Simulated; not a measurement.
Zinc-blende CuCl, treated with r²SCAN (PAW).

Settings: plane-wave cutoff 600 eV, 12×12×12 k mesh, no spin polarisation, scalar-relativistic PAW data made under PBE.

Cell (relaxed at this level):

CuCl is modelled in the cubic space group F-43m (No. 216), the zinc blende structure, Pearson symbol cF8. Lattice parameters: a = b = c = 5.357 Å, α = β = γ = 90.00°. Cu on 4a is surrounded by 4 Cl at 2.320 Å (tetrahedral). Cl on 4c is coordinated by 4 Cu at 2.320 Å (tetrahedral). (Neighbours: up to the widest gap in distance over summed covalent radii, below 1.35, at either atom; cation-cation and far metal-metal contacts left out.)
(The calculation used a cell of 2 atoms; values per cell refer to that cell.)

Task: Give the computed Young modulus, Voigt–Reuss–Hill shear modulus (Hill average), elastic constant C44, Voigt–Reuss–Hill bulk modulus, elastic constant C11 and elastic constant C12.

Result: 
* **Young modulus**: 26.3 GPa
* **Voigt–Reuss–Hill shear modulus (Hill average)**: 9.25 GPa
* **elastic constant C44**: 13.3 GPa
* **Voigt–Reuss–Hill bulk modulus**: 56.9 GPa
* **elastic constant C11**: 64.0 GPa
* **elastic constant C12**: 53.3 GPa

Elastic constants are with the ions relaxed.

Static lattice: no zero-point or thermal effects.
